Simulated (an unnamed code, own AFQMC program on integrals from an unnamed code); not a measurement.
Integrals from the unnamed code, then the random walk in our own AFQMC program.

```yaml
crystal:
  periodic: [false, false, false]
  atoms:
    - {symbol: C, position_ang: [-0.058312, 1.164160, -0.182362]}
    - {symbol: Al, position_ang: [-0.397508, -0.746373, -0.104313]}
    - {symbol: S, position_ang: [0.984389, -2.231787, 0.700605]}
    - {symbol: Br, position_ang: [-2.344120, -1.603825, -0.869942]}
    - {symbol: H, position_ang: [-0.201529, 1.537161, -1.209652]}
    - {symbol: H, position_ang: [-0.777506, 1.702863, 0.456799]}
    - {symbol: H, position_ang: [0.957442, 1.434838, 0.144299]}
    - {symbol: H, position_ang: [1.929345, -1.314238, 1.008866]}
basis:
  gaussian: {orbitals: def2-TZVP}
magnetization: {spin_polarized: false}
correlation: {method: ccsd_t, electrons: outside_noble_gas, hamiltonian_folder: ham}
```

```sh
$ dft run in.yaml --threads 1 --pin off --events-out ev --progress --plain --max-ram 16896MiB --backend cuda --devices 0, --max-vram 18GiB
```

Options of the walk:

```
--method phaseless --trial cisd --walkers 800 --populations 20 --least-time 60 --time-step 0.005 --steps-per-block 50 --equilibration-blocks 28 --max-blocks 4000 --target-error 0.0003 --factor-cut 1e-05 --seed 5798 --release-times 0.21,0.42,0.63,0.9 --release-step 0.03 --release-every 5 --taylor-order 6
```

Times are imaginary, in 1/Eh. The walk had a cap of 244 s. With eight or more populations the least sampling time is a fifth of least-time, and the error comes from their spread. Filled inner d shells are frozen with the cores.

Log:

```
orbitals 152  electrons 12 12  factors 1108 of 1169
reference energy -3252.23223606 Eh
CCSD correlation -0.62594974 Eh in 11 cycles, weight of the determinant in the CISD state 0.7767
energy of the start -3252.858181 Eh
 block  time / (1/Eh)  mean weight  energy / Eh
     1     0.250  0.9990  -3252.833086
     2     0.500  1.0004  -3252.843819
     3     0.750  1.0006  -3252.857452
     4     1.000  1.0000  -3252.866076
     5     1.250  1.0003  -3252.871805
    10     2.500  1.0003  -3252.879729
    25     6.250  0.9989  -3252.888772
    40    10.000  0.9996  -3252.886903
    55    13.750  0.9999  -3252.887155
    70    17.500  0.9996  -3252.882720
    85    21.250  1.0006  -3252.882666
   100    25.000  1.0001  -3252.884042
   112    28.000  1.0009  -3252.892550
   115    28.750  1.0009  -3252.886423
   130    32.500  1.0005  -3252.888074
   145    36.250  0.9998  -3252.879971
   154    38.500  0.9997  -3252.886384
error from the spread of 20 populations
released: time / (1/Eh)  energy / Eh  error  mean overlap
  0.21  -3252.885967  0.000475  1.0063
  0.42  -3252.886120  0.000484  1.0020
  0.63  -3252.886656  0.000555  0.9978
  0.90  -3252.886431  0.000915  0.9969
energy -3252.886024 +/- 0.000584 Eh
(rows thinned)
```

The run passed its tests (sampling time, drift between the halves within three errors, error under three times the target), which doesn't prove that it has relaxed, ending at its cap on processor time.

Against this walk (error 15.9 meV) on the same determinant: CCSD(T) 50.3 meV higher. The error is statistical and leaves out the bias of the constraint. Released to 0.90 1/Eh the energy moves by -11 ± 30 meV (both errors), within twice the noise.

Cautions: constraint bias not in the error; error above the target (15.9 against 8.2 meV); no relativity below Rb; no spin-orbit coupling; inner d shell frozen.

The walk took 4.1 min on 1 × NVIDIA H100 80GB HBM3 with 2 threads of AMD EPYC 7R13 Processor (Zen 3), on a shared host (the card was shared). The log's last line is the phaseless energy.
